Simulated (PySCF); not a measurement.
# S2⁺: changing the method, part 3 of 4

PySCF 2.14.0; each run moves one setting of the base script, with the edits that it forces. Earlier steps stand in the parts before.

### Step 6. Active space 5 electrons in 8 orbitals

Run 4 changes active space: 5 electrons in 6 orbitals → 5 electrons in 8 orbitals.

input.py

```python
from pyscf import gto, scf, mcscf

mol = gto.M(
    atom='S 0 0 0; S 0 0 1.863',
    basis='pcseg-1',
    charge=1,
    spin=1,
    verbose=4,
)
mf = scf.ROHF(mol)
mf.kernel()
mc = mcscf.CASCI(mf, 8, 5)
mc.kernel()
mc.analyze()
mf.dip_moment()
print('orbital energies (hartree):', mf.mo_energy[..., max(0, mol.nelec[1]-3):mol.nelec[0]+3].round(4))
```

On the command line:

```bash
$ python input.py
```

Log:

```text
PySCF version 2.14.0

[INPUT] verbose = 4
[INPUT] num. atoms = 2
[INPUT] num. electrons = 31
[INPUT] charge = 1
[INPUT] spin (= nelec alpha-beta = 2S) = 1
[INPUT] symmetry False subgroup None
[INPUT] Mole.unit = angstrom
[INPUT] Symbol           X                Y                Z      unit          X                Y                Z       unit  Magmom
[INPUT]  1 S      0.000000000000   0.000000000000   0.000000000000 AA    0.000000000000   0.000000000000   0.000000000000 Bohr   0.0
[INPUT]  2 S      0.000000000000   0.000000000000   1.863000000000 AA    0.000000000000   0.000000000000   3.520559770065 Bohr   0.0

nuclear repulsion = 72.7157090689855
number of shells = 6
number of NR pGTOs = 88
number of NR cGTOs = 36
basis = pcseg-1
ecp = {}

******** <class 'pyscf.scf.rohf.ROHF'> ********
method = ROHF
initial guess = minao
damping factor = 0
level_shift factor = 0
DIIS = <class 'pyscf.scf.diis.CDIIS'>
diis_start_cycle = 1
diis_space = 8
diis_damp = 0
SCF conv_tol = 1e-09
SCF conv_tol_grad = None
SCF max_cycles = 50
direct_scf = True
direct_scf_tol = 1e-13
num. doubly occ = 15  num. singly occ = 1
Set gradient conv threshold to 3.16228e-05
init E= -795.104190371759

WARN: HOMO -0.179685132007061 >= LUMO -0.179685132007056

cycle= 1 E= -794.577575340421  delta_E= 0.527  |g|= 0.363  |ddm|= 1.55
  HOMO = -0.529979116445269  LUMO = -0.384593107759454  gap/eV = 3.95615
cycle= 2 E= -794.631523498924  delta_E= -0.0539  |g|= 0.108  |ddm|= 0.625
  HOMO = -0.465937676131546  LUMO = -0.323440016414457  gap/eV = 3.87756
cycle= 3 E= -794.63521269446  delta_E= -0.00369  |g|= 0.0136  |ddm|= 0.125
  HOMO = -0.462146240980827  LUMO = -0.318445642691331  gap/eV = 3.91029
cycle= 4 E= -794.635307117256  delta_E= -9.44e-05  |g|= 0.00312  |ddm|= 0.0231
  HOMO = -0.46284890179003  LUMO = -0.318745730634484  gap/eV = 3.92125
cycle= 5 E= -794.635313016592  delta_E= -5.9e-06  |g|= 0.000361  |ddm|= 0.00575
  HOMO = -0.462909640157414  LUMO = -0.318777132670889  gap/eV = 3.92205
cycle= 6 E= -794.63531309582  delta_E= -7.92e-08  |g|= 4.21e-05  |ddm|= 0.000591
  HOMO = -0.462912798023231  LUMO = -0.318781329113964  gap/eV = 3.92202
cycle= 7 E= -794.635313097048  delta_E= -1.23e-09  |g|= 6.02e-06  |ddm|= 8.6e-05
  HOMO = -0.462913042723402  LUMO = -0.318782058394831  gap/eV = 3.92200
cycle= 8 E= -794.635313097074  delta_E= -2.61e-11  |g|= 6.19e-07  |ddm|= 1.43e-05
  HOMO = -0.462913104913191  LUMO = -0.318782064403914  gap/eV = 3.92201
Extra cycle  E= -794.635313097074  delta_E= 2.27e-13  |g|= 2.06e-07  |ddm|= 1.13e-06
converged SCF energy = -794.635313097074

******** <class 'pyscf.mcscf.casci.CASCI'> ********
CAS (3e+2e, 8o), ncore = 13, nvir = 15
natorb = False
canonicalization = True
sorting_mo_energy = False
******** <class 'pyscf.fci.direct_spin1.FCISolver'> ********
max. cycles = 200
conv_tol = 1e-08
davidson only = False
linear dependence = 1e-12
level shift = 0.001
max iter space = 12
nroots = 1
pspace_size = 400
spin = None
Density matrix diagonal elements [1.96066410e+00 1.88825972e+00 1.03172697e+00 1.10540955e-01
 1.30024504e-03 9.80558373e-04 2.06945828e-03 4.45799117e-03]
CASCI converged
CASCI E = -794.686013319974  E(CI) = -7.19683480331832  S^2 = 0.7500000
Natural occ [1.96067479e+00 1.88834943e+00 1.03172697e+00 1.10540955e-01
 4.44730698e-03 1.97974192e-03 1.30024504e-03 9.80558373e-04]
Natural orbital (expansion on meta-Lowdin AOs) in CAS space
               #1        #2        #3        #4        #5
0 S 1s          -0.00000   0.00000   0.00000  -0.00000   0.00000
0 S 2s           0.00000  -0.00000  -0.00000   0.00000  -0.00000
0 S 3s          -0.00000   0.00000  -0.00000  -0.00000   0.00000
0 S 4s          -0.00000   0.00000  -0.00000  -0.00000   0.00000
0 S 2px         -0.00485  -0.00121   0.00405   0.00098  -0.00036
0 S 2py          0.00107  -0.00550  -0.00089   0.00445   0.00008
0 S 2pz          0.00000  -0.00000   0.00000   0.00000  -0.00000
0 S 3px          0.68516   0.15090  -0.68994  -0.15149   0.06371
0 S 3py         -0.15127   0.68346   0.15233  -0.68614  -0.01407
0 S 3pz         -0.00000   0.00000  -0.00000   0.00000   0.00000
0 S 4px         -0.05070  -0.00956  -0.00147  -0.01535   0.67348
0 S 4py          0.01119  -0.04330   0.00032  -0.06953  -0.14869
0 S 4pz         -0.00000  -0.00000  -0.00000   0.00000   0.00000
0 S 3dxy        -0.00000   0.00000  -0.00000  -0.00000   0.00000
0 S 3dyz        -0.01517   0.08793  -0.00597   0.03344   0.03054
0 S 3dz^2        0.00000  -0.00000   0.00000  -0.00000  -0.00000
0 S 3dxz         0.06873   0.01941   0.02703   0.00738  -0.13831
0 S 3dx2-y2      0.00000  -0.00000   0.00000  -0.00000  -0.00000
1 S 1s           0.00000   0.00000   0.00000  -0.00000  -0.00000
1 S 2s          -0.00000  -0.00000  -0.00000   0.00000   0.00000
1 S 3s           0.00000  -0.00000  -0.00000  -0.00000  -0.00000
1 S 4s           0.00000  -0.00000  -0.00000  -0.00000  -0.00000
1 S 2px         -0.00485  -0.00121  -0.00405  -0.00098  -0.00036
1 S 2py          0.00107  -0.00550   0.00089  -0.00445   0.00008
1 S 2pz          0.00000   0.00000  -0.00000  -0.00000  -0.00000
1 S 3px          0.68516   0.15090   0.68994   0.15149   0.06371
1 S 3py         -0.15127   0.68346  -0.15233   0.68614  -0.01407
1 S 3pz         -0.00000  -0.00000   0.00000  -0.00000   0.00000
1 S 4px         -0.05070  -0.00956   0.00147   0.01535   0.67348
1 S 4py          0.01119  -0.04330  -0.00032   0.06953  -0.14869
1 S 4pz         -0.00000  -0.00000   0.00000  -0.00000   0.00000
1 S 3dxy         0.00000   0.00000  -0.00000   0.00000  -0.00000
1 S 3dyz         0.01517  -0.08793  -0.00597   0.03344  -0.03054
1 S 3dz^2       -0.00000   0.00000   0.00000   0.00000   0.00000
1 S 3dxz        -0.06873  -0.01941   0.02703   0.00738   0.13831
1 S 3dx2-y2     -0.00000  -0.00000   0.00000   0.00000   0.00000
               #6        #7        #8
0 S 1s          -0.00000  -0.00018  -0.00007
0 S 2s           0.00000   0.00181   0.00047
0 S 3s          -0.00000  -0.25565   0.01953
0 S 4s           0.00000  -0.04661   0.23063
0 S 2px          0.00003  -0.00000   0.00000
0 S 2py          0.00015   0.00000  -0.00000
0 S 2pz          0.00000   0.00283  -0.00032
0 S 3px          0.01384   0.00000  -0.00000
0 S 3py          0.06266  -0.00000   0.00000
0 S 3pz         -0.00000  -0.59211   0.14554
0 S 4px          0.14778   0.00000  -0.00000
0 S 4py          0.66937  -0.00000   0.00000
0 S 4pz          0.00000  -0.26663   0.55123
0 S 3dxy         0.00000  -0.00049   0.00193
0 S 3dyz        -0.15741   0.00000  -0.00000
0 S 3dz^2       -0.00000   0.10378  -0.34839
0 S 3dxz        -0.03475  -0.00000   0.00000
0 S 3dx2-y2     -0.00000   0.00105  -0.00416
1 S 1s          -0.00000   0.00018  -0.00007
1 S 2s           0.00000  -0.00181   0.00047
1 S 3s           0.00000   0.25565   0.01953
1 S 4s           0.00000   0.04661   0.23063
1 S 2px          0.00003  -0.00000  -0.00000
1 S 2py          0.00015   0.00000   0.00000
1 S 2pz          0.00000   0.00283   0.00032
1 S 3px          0.01384   0.00000   0.00000
1 S 3py          0.06266  -0.00000  -0.00000
1 S 3pz         -0.00000  -0.59211  -0.14554
1 S 4px          0.14778   0.00000   0.00000
1 S 4py          0.66937  -0.00000  -0.00000
1 S 4pz         -0.00000  -0.26663  -0.55123
1 S 3dxy        -0.00000   0.00049   0.00193
1 S 3dyz         0.15741  -0.00000  -0.00000
1 S 3dz^2       -0.00000  -0.10378  -0.34839
1 S 3dxz         0.03475   0.00000   0.00000
1 S 3dx2-y2     -0.00000  -0.00105  -0.00416
<mo_coeff-mcscf|mo_coeff-hf>  1      1        1.00000000
<mo_coeff-mcscf|mo_coeff-hf>  2      2        1.00000000
<mo_coeff-mcscf|mo_coeff-hf>  3      3        0.99999963
<mo_coeff-mcscf|mo_coeff-hf>  4      4        0.99999963
<mo_coeff-mcscf|mo_coeff-hf>  5      5        0.99999963
<mo_coeff-mcscf|mo_coeff-hf>  6      6        0.99999963
<mo_coeff-mcscf|mo_coeff-hf>  7      7        1.00000000
<mo_coeff-mcscf|mo_coeff-hf>  8      8        1.00000000
<mo_coeff-mcscf|mo_coeff-hf>  9      9        1.00000000
<mo_coeff-mcscf|mo_coeff-hf>  10     10       1.00000000
<mo_coeff-mcscf|mo_coeff-hf>  11     11       0.99998364
<mo_coeff-mcscf|mo_coeff-hf>  12     12       1.00000000
<mo_coeff-mcscf|mo_coeff-hf>  13     13       0.99998365
<mo_coeff-mcscf|mo_coeff-hf>  14     14       1.00000000
<mo_coeff-mcscf|mo_coeff-hf>  15     15       1.00000000
<mo_coeff-mcscf|mo_coeff-hf>  16     16       1.00000000
<mo_coeff-mcscf|mo_coeff-hf>  17     17       1.00000000
<mo_coeff-mcscf|mo_coeff-hf>  18     18       1.00000000
<mo_coeff-mcscf|mo_coeff-hf>  19     19       1.00000000
<mo_coeff-mcscf|mo_coeff-hf>  20     20       1.00000000
<mo_coeff-mcscf|mo_coeff-hf>  21     21       1.00000000
<mo_coeff-mcscf|mo_coeff-hf>  22     22       0.99999409
<mo_coeff-mcscf|mo_coeff-hf>  23     23       0.99999626
<mo_coeff-mcscf|mo_coeff-hf>  24     24       0.99999736
<mo_coeff-mcscf|mo_coeff-hf>  25     25       0.99999576
<mo_coeff-mcscf|mo_coeff-hf>  26     26       1.00000000
<mo_coeff-mcscf|mo_coeff-hf>  27     27       1.00000000
<mo_coeff-mcscf|mo_coeff-hf>  28     28       0.99999346
<mo_coeff-mcscf|mo_coeff-hf>  29     29       0.99999942
<mo_coeff-mcscf|mo_coeff-hf>  30     30       1.00000000
<mo_coeff-mcscf|mo_coeff-hf>  31     31       1.00000000
<mo_coeff-mcscf|mo_coeff-hf>  32     32       0.99999927
<mo_coeff-mcscf|mo_coeff-hf>  33     33       0.99999635
<mo_coeff-mcscf|mo_coeff-hf>  34     34       0.99999576
<mo_coeff-mcscf|mo_coeff-hf>  35     35       0.99999736
<mo_coeff-mcscf|mo_coeff-hf>  36     36       0.99999545
** Largest CI components **
  [alpha occ-orbitals] [beta occ-orbitals]            CI coefficient
  [0 1 2]              [0 1]                           0.960999503408
  [0 1 2]              [2 3]                          -0.101946387620
  [0 2 3]              [1 2]                          -0.142564105036
  [0 2 3]              [0 3]                           0.193907594426
 ** Mulliken pop on meta-lowdin orthogonal AOs  **
 ** Mulliken pop  **
pop of  0 S 1s            2.00000
pop of  0 S 2s            1.99999
pop of  0 S 3s            1.82497
pop of  0 S 4s            0.00691
pop of  0 S 2px           1.99998
pop of  0 S 2py           1.99996
pop of  0 S 2pz           1.99998
pop of  0 S 3px           1.45717
pop of  0 S 3py           1.00305
pop of  0 S 3pz           1.12787
pop of  0 S 4px           0.00730
pop of  0 S 4py           0.00531
pop of  0 S 4pz           0.02172
pop of  0 S 3dxy          0.00000
pop of  0 S 3dyz          0.01527
pop of  0 S 3dz^2         0.01970
pop of  0 S 3dxz          0.01082
pop of  0 S 3dx2-y2       0.00001
pop of  1 S 1s            2.00000
pop of  1 S 2s            1.99999
pop of  1 S 3s            1.82497
pop of  1 S 4s            0.00691
pop of  1 S 2px           1.99998
pop of  1 S 2py           1.99996
pop of  1 S 2pz           1.99998
pop of  1 S 3px           1.45717
pop of  1 S 3py           1.00305
pop of  1 S 3pz           1.12787
pop of  1 S 4px           0.00730
pop of  1 S 4py           0.00531
pop of  1 S 4pz           0.02172
pop of  1 S 3dxy          0.00000
pop of  1 S 3dyz          0.01527
pop of  1 S 3dz^2         0.01970
pop of  1 S 3dxz          0.01082
pop of  1 S 3dx2-y2       0.00001
 ** Mulliken atomic charges  **
charge of    0S =      0.50000
charge of    1S =      0.50000
Mulliken spin population analysis on meta-Lowdin AOs:
 ** Mulliken pop on meta-lowdin orthogonal AOs  **
 ** Mulliken pop  **
pop of  0 S 1s            0.00000
pop of  0 S 2s            0.00000
pop of  0 S 3s            0.00001
pop of  0 S 4s           -0.00000
pop of  0 S 2px           0.00002
pop of  0 S 2py           0.00000
pop of  0 S 2pz           0.00000
pop of  0 S 3px           0.47028
pop of  0 S 3py           0.02405
pop of  0 S 3pz           0.00003
pop of  0 S 4px           0.00330
pop of  0 S 4py           0.00056
pop of  0 S 4pz          -0.00001
pop of  0 S 3dxy         -0.00000
pop of  0 S 3dyz          0.00020
pop of  0 S 3dz^2        -0.00001
pop of  0 S 3dxz          0.00157
pop of  0 S 3dx2-y2      -0.00000
pop of  1 S 1s            0.00000
pop of  1 S 2s            0.00000
pop of  1 S 3s            0.00001
pop of  1 S 4s           -0.00000
pop of  1 S 2px           0.00002
pop of  1 S 2py           0.00000
pop of  1 S 2pz           0.00000
pop of  1 S 3px           0.47028
pop of  1 S 3py           0.02405
pop of  1 S 3pz           0.00003
pop of  1 S 4px           0.00330
pop of  1 S 4py           0.00056
pop of  1 S 4pz          -0.00001
pop of  1 S 3dxy         -0.00000
pop of  1 S 3dyz          0.00020
pop of  1 S 3dz^2        -0.00001
pop of  1 S 3dxz          0.00157
pop of  1 S 3dx2-y2      -0.00000
 ** Mulliken atomic charges  **
charge of    0S =     15.50000
charge of    1S =     15.50000
spop of 0 S 1s          0.00000
spop of 0 S 2s          0.00000
spop of 0 S 3s          0.00001
spop of 0 S 4s         -0.00000
spop of 0 S 2px         0.00002
spop of 0 S 2py         0.00000
spop of 0 S 2pz         0.00000
spop of 0 S 3px         0.47028
spop of 0 S 3py         0.02405
spop of 0 S 3pz         0.00003
spop of 0 S 4px         0.00330
spop of 0 S 4py         0.00056
spop of 0 S 4pz        -0.00001
spop of 0 S 3dxy       -0.00000
spop of 0 S 3dyz        0.00020
spop of 0 S 3dz^2      -0.00001
spop of 0 S 3dxz        0.00157
spop of 0 S 3dx2-y2    -0.00000
spop of 1 S 1s          0.00000
spop of 1 S 2s          0.00000
spop of 1 S 3s          0.00001
spop of 1 S 4s         -0.00000
spop of 1 S 2px         0.00002
spop of 1 S 2py         0.00000
spop of 1 S 2pz         0.00000
spop of 1 S 3px         0.47028
spop of 1 S 3py         0.02405
spop of 1 S 3pz         0.00003
spop of 1 S 4px         0.00330
spop of 1 S 4py         0.00056
spop of 1 S 4pz        -0.00001
spop of 1 S 3dxy       -0.00000
spop of 1 S 3dyz        0.00020
spop of 1 S 3dz^2      -0.00001
spop of 1 S 3dxz        0.00157
spop of 1 S 3dx2-y2    -0.00000
Mulliken atomic spins:
spin of  0S =      0.50000
spin of  1S =      0.50000

WARN: System has nonzero charge 1; the dipole moment is origin-dependent.
Location of origin: [0. 0. 0.]

Dipole moment(X, Y, Z, Debye):  0.00000,  0.00000,  4.47419
orbital energies (hartree): [-0.8114 -0.7661 -0.7423 -0.4629 -0.3188 -0.1044  0.0855]
```

Wall time 0.78 s (1 thread, shared host).

This run: E(SCF) = -794.635313 Eh (no change), 8 cycles, E(CAS) − E(SCF) = -0.05070 Eh.

Natural occupations of the active orbitals: 1.96, 1.89, 1.03, 0.11, 0.00, 0.00, 0.00, 0.00. 2 lie more than 0.1 from a whole number, so several configurations matter.

(Part 3 of 4 ends here.)
